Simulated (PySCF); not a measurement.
# N2H3 (hydrazinyl radical) at UCISD/STO-3G

What is the energy change on altering one bond length of N2H3 (hydrazinyl radical) at UCISD/STO-3G? Input form: a Python script.

Program for the calculation: PySCF 2.14.0.

7 further runs of the same task are left out: 7 set aside as unsound or not needed.

## 1. The system as given

The species is N2H3 (5 atoms), meant as a doublet with charge 0. As SMILES, `[NH]N`. The coordinates come from a PBE0-D4/def2-TZVP relaxation. This is one conformer, not always the lowest.

Bond lengths: N1–N2 1.338 Å, N1–H3 1.021 Å, N2–H4 1.008 Å, N2–H5 1.012 Å. Angles: N1–N2–H4 113.9°, N1–N2–H5 120.9°, N2–N1–H3 106.1°, H4–N2–H5 114.6°.

## 2. The energy at UCISD/STO-3G

run.py

```python
from pyscf import gto, ci

molecule = gto.M(
    atom='''
N   -0.187600  -0.818050   0.454040
N   -0.128660   0.235610  -0.368450
H    0.759840  -0.951450   0.811270
H   -1.030950   0.592300  -0.640030
H    0.587360   0.941580  -0.256830
''',
    spin=1,
    verbose=3,
    charge=0,
    max_memory=1860,
    basis='sto-3g',
)

calc0 = molecule.UHF()
calc0.conv_tol = 1e-10
calc0.kernel()
if not calc0.converged:
    calc0 = calc0.newton().run(calc0.mo_coeff, calc0.mo_occ)

cisd = ci.CISD(calc0, frozen=2)
cisd.kernel()
e_tot = cisd.e_tot
print('E = %.10f Eh' % e_tot)
```

Started as:

```sh
$ OMP_NUM_THREADS=1 python run.py
```

The program printed:

```text
converged SCF energy = -109.144474835264  <S^2> = 0.7552556  2S+1 = 2.0052487
E(UCISD) = -109.2447065190765  E_corr = -0.100231683812963
E = -109.2447065191 Eh
```

It took 0.89 s on 1 thread of Arm Neoverse V1, shared host; peak memory 0.12 GiB.

## 3. The distorted shape, same level

job.py

```python
from pyscf import gto, scf, ci

molecule = gto.Mole()
molecule.atom = [
    ('N', (-0.007171, -0.889377, 0.508347)),
    ('N', (0.051769, 0.164283, -0.314143)),
    ('H', (0.940269, -1.022777, 0.865577)),
    ('H', (-1.030950, 0.592300, -0.640030)),
    ('H', (0.767789, 0.870253, -0.202523)),
]
molecule.spin = 1
molecule.charge = 0
molecule.max_memory = 1860
molecule.basis = 'sto-3g'
molecule.verbose = 4
molecule.build()

calc0 = scf.UHF(molecule)
calc0.conv_tol = 1e-10
calc0.kernel()
if not calc0.converged:
    calc0 = calc0.newton().run(calc0.mo_coeff, calc0.mo_occ)

cisd = ci.CISD(calc0, frozen=2)
cisd.kernel()
e_final = cisd.e_tot
print('E = %.10f Eh' % e_final)
```

Started as:

```sh
$ OMP_NUM_THREADS=1 python job.py
```

The program printed:

```text
PySCF version 2.14.0

[INPUT] num. atoms = 5
[INPUT] num. electrons = 17
[INPUT] charge = 0
[INPUT] spin (= nelec alpha-beta = 2S) = 1
[INPUT] symmetry False subgroup None
[INPUT] Mole.unit = angstrom
[INPUT] Symbol           X                Y                Z      unit          X                Y                Z       unit  Magmom
[INPUT]  1 N     -0.007171000000  -0.889377000000   0.508347000000 AA   -0.013551226039  -1.680678951487   0.960636606244 Bohr   0.0
[INPUT]  2 N      0.051769000000   0.164283000000  -0.314143000000 AA    0.097829231743   0.310449876922  -0.593644233949 Bohr   0.0
[INPUT]  3 H      0.940269000000  -1.022777000000   0.865577000000 AA    1.776850893419  -1.932768416504   1.635703469723 Bohr   0.0
[INPUT]  4 H     -1.030950000000   0.592300000000  -0.640030000000 AA   -1.948213148120   1.119284783580  -1.209481411505 Bohr   0.0
[INPUT]  5 H      0.767789000000   0.870253000000  -0.202523000000 AA    1.450910931454   1.644539829081  -0.382713003925 Bohr   0.0

nuclear repulsion = 35.9325180953539
number of shells = 9
number of NR pGTOs = 39
number of NR cGTOs = 13
basis = sto-3g
ecp = {}

******** <class 'pyscf.scf.uhf.UHF'> ********
method = UHF
initial guess = minao
damping factor = 0
level_shift factor = 0
DIIS = <class 'pyscf.scf.diis.CDIIS'>
diis_start_cycle = 1
diis_space = 8
diis_damp = 0
SCF conv_tol = 1e-10
SCF conv_tol_grad = None
SCF max_cycles = 50
direct_scf = True
direct_scf_tol = 1e-13
number electrons alpha = 9  beta = 8
Set gradient conv threshold to 1e-05
init E= -109.085148571599
[... the frontier-level lines of each cycle are left out ...]

cycle= 1 E= -109.065113038792  delta_E= 0.02  |g|= 0.212  |ddm|= 2.01
cycle= 2 E= -109.104779378123  delta_E= -0.0397  |g|= 0.0878  |ddm|= 0.362
cycle= 3 E= -109.111369588395  delta_E= -0.00659  |g|= 0.0394  |ddm|= 0.116
cycle= 4 E= -109.115382736006  delta_E= -0.00401  |g|= 0.0242  |ddm|= 0.11
cycle= 5 E= -109.117176245492  delta_E= -0.00179  |g|= 0.00617  |ddm|= 0.112
cycle= 6 E= -109.11726875813  delta_E= -9.25e-05  |g|= 0.00256  |ddm|= 0.0219
cycle= 7 E= -109.117285141463  delta_E= -1.64e-05  |g|= 0.0015  |ddm|= 0.0143
cycle= 8 E= -109.117289237059  delta_E= -4.1e-06  |g|= 0.000824  |ddm|= 0.00782
cycle= 9 E= -109.117290862735  delta_E= -1.63e-06  |g|= 0.000239  |ddm|= 0.00409
cycle= 10 E= -109.117291052424  delta_E= -1.9e-07  |g|= 0.00012  |ddm|= 0.0016
cycle= 11 E= -109.117291088036  delta_E= -3.56e-08  |g|= 1.74e-05  |ddm|= 0.000623
cycle= 12 E= -109.117291088683  delta_E= -6.48e-10  |g|= 5.05e-06  |ddm|= 7.75e-05
cycle= 13 E= -109.11729108873  delta_E= -4.63e-11  |g|= 1.54e-06  |ddm|= 1.8e-05
Extra cycle  E= -109.117291088733  delta_E= -3.58e-12  |g|= 9.34e-07  |ddm|= 3.49e-06
converged SCF energy = -109.117291088733  <S^2> = 0.7556073  2S+1 = 2.0055995

******** <class 'pyscf.ci.ucisd.UCISD'> ********
CISD nocc = (np.int64(7), np.int64(6)), nmo = (11, 11)
frozen orbitals 2
max_cycle = 50
direct = 0
conv_tol = 1e-09
max_cycle = 50
max_space = 12
lindep = 0
nroots = 1
Init t2, MP2 energy = -0.0842448493898416
UCISD converged
E(UCISD) = -109.2277483483807  E_corr = -0.110457259647578
E = -109.2277483484 Eh
```

It took 0.78 s on 1 thread of Arm Neoverse V1, shared host; peak memory 0.1 GiB.

## 4. What came out

At UCISD/STO-3G, 2 core orbitals frozen:

| quantity | value |
| --- | --- |
| first shape: total energy | -109.24471 Eh |
| first shape: dipole moment (Hartree–Fock density) | 2.16 D |
| first shape: HOMO energy (Hartree–Fock orbitals) (highest over α and β) | -7.60 eV |
| first shape: LUMO energy (Hartree–Fock orbitals) (lowest over α and β) | 9.50 eV |
| first shape: correlation energy (2 core orbitals frozen) | -100.2 mEh |
| first shape: ⟨S²⟩ of the reference determinant | 0.755 |
| distorted shape: total energy | -109.22775 Eh |
| distorted shape: dipole moment (Hartree–Fock density) | 2.17 D |
| distorted shape: HOMO energy (Hartree–Fock orbitals) (highest over α and β) | -7.42 eV |
| distorted shape: LUMO energy (Hartree–Fock orbitals) (lowest over α and β) | 9.43 eV |
| distorted shape: correlation energy (2 core orbitals frozen) | -110.5 mEh |
| distorted shape: ⟨S²⟩ of the reference determinant | 0.756 |
| energy change with the N2–H4 bond stretched from 1.008 to 1.209 Å | 0.461 eV |

**Reading.** With the N2–H4 bond stretched from 1.008 to 1.209 Å the energy rises by 0.46 eV (10.6 kcal/mol). The first shape isn't relaxed at this level, so the change isn't measured from a minimum. The minimal basis adds a large error of its own. Mulliken charges (distorted shape) of the mean-field density run from -0.30 on N2 to +0.18 on H5.
